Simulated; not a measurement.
# Molecular dynamics of CH3NO

Input:

```yaml
crystal:
  periodic: [false, false, false]
  atoms:
    - { symbol: "N", position_ang: [0.142923, -0.602632, -0.341105] }
    - { symbol: C, position_ang: [-0.132005, 0.551919, 0.311509] }
    - { symbol: O, position_ang: [-1.224885, 0.89506, 0.689839] }
    - { symbol: H, position_ang: [-0.611335, -1.24818, -0.541128] }
    - { symbol: H, position_ang: [1.081678, -0.832741, -0.633352] }
    - { symbol: H, position_ang: [0.785825, 1.172474, 0.468137] }
basis:
  gaussian: { orbitals: def2-SVP }
hamiltonian:
  xc: pbe0
  dispersion: d4
md:
  timestep: 0.5
  n_steps: 300
  ensemble: nvt_nose_hoover
  temperature: 300.0
  initial_velocities: maxwell_boltzmann
  seed: 174907
  nose_hoover: { tau: 300.0, chain_length: 5 }
```

Launched with:

```bash
$ dft run input.yaml --threads 1 --pin off --max-ram 2048MiB --backend cpu --events-out ev --progress --plain --runs-dir out
```

It starts from a relaxed structure.

Output, in part (step lines, the closing report, with atoms numbered from 0):

```
md step     0: t =     0.00 fs  T =   300.0 K  F+E_penalty+E_count = -4614.54798063 eV  E_kin = 0.155112 eV  conserved = -4614.39286863 eV  (23 SCF iters)
md step     1: t =     0.50 fs  T =   287.4 K  F+E_penalty+E_count = -4614.54124125 eV  E_kin = 0.148576 eV  conserved = -4614.39266526 eV  (25 SCF iters)
md step     2: t =     1.00 fs  T =   254.5 K  F+E_penalty+E_count = -4614.52380565 eV  E_kin = 0.131587 eV  conserved = -4614.39221852 eV  (25 SCF iters)
md step     3: t =     1.50 fs  T =   214.3 K  F+E_penalty+E_count = -4614.50253692 eV  E_kin = 0.110802 eV  conserved = -4614.39173510 eV  (25 SCF iters)
md step     4: t =     2.00 fs  T =   180.9 K  F+E_penalty+E_count = -4614.48493673 eV  E_kin = 0.093521 eV  conserved = -4614.39141634 eV  (25 SCF iters)
md step     5: t =     2.50 fs  T =   163.6 K  F+E_penalty+E_count = -4614.47598767 eV  E_kin = 0.084611 eV  conserved = -4614.39137743 eV  (25 SCF iters)
md step     6: t =     3.00 fs  T =   163.9 K  F+E_penalty+E_count = -4614.47633376 eV  E_kin = 0.084730 eV  conserved = -4614.39160542 eV  (25 SCF iters)
md step     7: t =     3.50 fs  T =   175.0 K  F+E_penalty+E_count = -4614.48244195 eV  E_kin = 0.090462 eV  conserved = -4614.39198265 eV  (25 SCF iters)
[... lines left out ...]
md step   297: t =   148.50 fs  T =   121.4 K  F+E_penalty+E_count = -4614.44408666 eV  E_kin = 0.062762 eV  conserved = -4614.39144447 eV  (24 SCF iters)
md step   298: t =   149.00 fs  T =   139.8 K  F+E_penalty+E_count = -4614.45380574 eV  E_kin = 0.072268 eV  conserved = -4614.39171566 eV  (25 SCF iters)
md step   299: t =   149.50 fs  T =   164.4 K  F+E_penalty+E_count = -4614.46679775 eV  E_kin = 0.085023 eV  conserved = -4614.39202220 eV  (25 SCF iters)
md step   300: t =   150.00 fs  T =   186.1 K  F+E_penalty+E_count = -4614.47817353 eV  E_kin = 0.096234 eV  conserved = -4614.39226618 eV  (24 SCF iters)
Total energy: -4614.47818967 eV, -169.5789456646 hartree
Atom 0 at     0.146500    -0.602072    -0.374178 Å, force     0.648274     0.002375     0.303357 eV/Å
Atom 1 at    -0.137133     0.546472     0.333182 Å, force     0.028840    -0.403915    -0.878337 eV/Å
Atom 2 at    -1.233126     0.907569     0.700100 Å, force     0.812512    -0.237856    -0.091797 eV/Å
Atom 3 at    -0.558289    -1.312207    -0.570659 Å, force     0.033444     0.322539     0.200042 eV/Å
Atom 4 at     1.132631    -0.882648    -0.511751 Å, force    -0.968381     0.351694     0.101812 eV/Å
Atom 5 at     0.824028     1.144985     0.414527 Å, force    -0.554688    -0.034838     0.364923 eV/Å
Dipole moment:     0.579672    -0.481460    -0.278261 e Å
```

The steps, from the saved trajectory:

| time (fs) | T (K) | potential energy less start (eV) | conserved less start (meV/atom) |
| --- | --- | --- | --- |
| 0.0 | 300 | 0.000 | 0.00 |
| 5.0 | 169 | 0.068 | 0.06 |
| 10.0 | 134 | 0.087 | 0.14 |
| 15.0 | 81 | 0.115 | 0.21 |
| 20.0 | 83 | 0.114 | 0.26 |
| 25.0 | 184 | 0.062 | 0.22 |
| 30.0 | 161 | 0.073 | 0.14 |
| 35.0 | 214 | 0.045 | 0.04 |
| 40.0 | 115 | 0.097 | 0.08 |
| 45.0 | 157 | 0.075 | 0.08 |
| 50.0 | 149 | 0.080 | 0.17 |
| 55.0 | 127 | 0.092 | 0.26 |
| 60.0 | 157 | 0.077 | 0.24 |
| 65.0 | 119 | 0.096 | 0.16 |
| 70.0 | 164 | 0.073 | 0.09 |
| 75.0 | 156 | 0.077 | 0.04 |
| 80.0 | 220 | 0.044 | 0.01 |
| 85.0 | 176 | 0.068 | 0.14 |
| 90.0 | 130 | 0.093 | 0.23 |
| 95.0 | 128 | 0.094 | 0.26 |
| 100.0 | 54 | 0.133 | 0.28 |
| 105.0 | 141 | 0.088 | 0.18 |
| 110.0 | 177 | 0.069 | 0.05 |
| 115.0 | 244 | 0.035 | 0.03 |
| 120.0 | 219 | 0.049 | 0.07 |
| 125.0 | 148 | 0.086 | 0.11 |
| 130.0 | 138 | 0.093 | 0.22 |
| 135.0 | 37 | 0.146 | 0.30 |
| 140.0 | 164 | 0.080 | 0.21 |
| 145.0 | 192 | 0.066 | 0.14 |
| 150.0 | 186 | 0.070 | 0.10 |

The run went to its last step. The conserved energy stayed within 0.3 meV per atom of its start (net change 0.1 meV per atom), so the integration is sound. The mean temperature of the second half is 48 % below the set value. A run of 0.15 ps of so small a system gives no equilibrium averages.

The same pairs are bonded in the first frame and the last. Pairs count as bonded within 1.25 times the sum of covalent radii (0.12 Å more for H–H).

Last frame:

```xyz
6
Properties=species:S:1:pos:R:3
N 0.146 -0.602 -0.374
C -0.137 0.546 0.333
O -1.233 0.908 0.700
H -0.558 -1.312 -0.571
H 1.133 -0.883 -0.512
H 0.824 1.145 0.414
```

The run took 9.1 min on 1 thread of Arm Neoverse N1, on a shared host, peak memory 0.11 GiB.
